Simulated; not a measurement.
**Sc2B: from a trial structure to a relaxed crystal**

The calculation used DFT PBE, scalar-relativistic, plane waves, PAW. Cutoff 420 eV, Γ-centred k mesh, Gaussian smearing, no spin polarisation in the final step.

The start puts Sc2B on the CaC2 structure type (I4/mmm, No. 139), with B in place of Ca, Sc in place of C, at a guessed volume.

```
CELL_PARAMETERS angstrom
-1.93442 1.93442 3.17265
1.93442 -1.93442 3.17265
1.93442 1.93442 -3.17265
ATOMIC_POSITIONS crystal
Sc 0.59300 0.59300 0.00000
Sc 0.40700 0.40700 0.00000
B 0.00000 0.00000 0.00000
```

Steps on the 6×6×6 mesh (3 atoms). 12 of 30 steps are shown, and the free energy counts from the last. Trial steps that were taken back and renewals of the plane-wave basis can be among the rows.

| step | ΔF (meV/atom) | V (Å³/atom) | P (GPa) | largest force component (eV/Å) |
| --- | --- | --- | --- | --- |
| 1 | 18649.0 | 15.83 | 311.01 | 246.878 |
| 4 | 1077.7 | 14.46 | 23.11 | 11.169 |
| 6 | 437.1 | 14.59 | 8.17 | 2.106 |
| 9 | 327.7 | 15.21 | 2.50 | 0.057 |
| 12 | 278.7 | 15.54 | 2.63 | 0.009 |
| 14 | 216.2 | 15.96 | 2.79 | 0.109 |
| 17 | 105.1 | 16.37 | 2.47 | 0.122 |
| 19 | 54.7 | 16.52 | 1.16 | 0.005 |
| 22 | 40.5 | 16.55 | 0.08 | 0.116 |
| 25 | 11.3 | 16.45 | 2.05 | 0.034 |
| 27 | 3.5 | 16.64 | 1.07 | 0.030 |
| 30 | 0.0 | 16.87 | 0.01 | 0.001 |

A final relaxation ran on a 22×22×22 mesh. The relaxed crystal, I4/mmm (No. 139):

```
Sc B
1.0
    -1.46904    1.46904    5.88697
     1.46904   -1.46904    5.88697
     1.46904    1.46904   -5.88697
Sc B
2 1
Direct
  0.62687 0.62687 0.00000
  0.37313 0.37313 0.00000
  0.00000 0.00000 0.00000
```

```
Volume per atom          : 16.94 Å³
Density                  : 3.29 g/cm³
Energy over the elements : -0.05 eV/atom
Gap on the 22×22×22 mesh : 0 eV (a metal)
```

The zero of energy is the elements' standard structures at the same level; no fitted shifts are applied.

The final run used a 22×22×22 mesh on its 3-atom cell and 0.10 eV smearing. The k mesh leaves about 4 meV/atom of noise in metals.

Symmetry constrained the relaxation, so the result can be a saddle point.

Cost: 3 runs of about 3.5 core-minutes in all, on Intel Xeon Platinum 8488C (Sapphire Rapids) (shared hosts).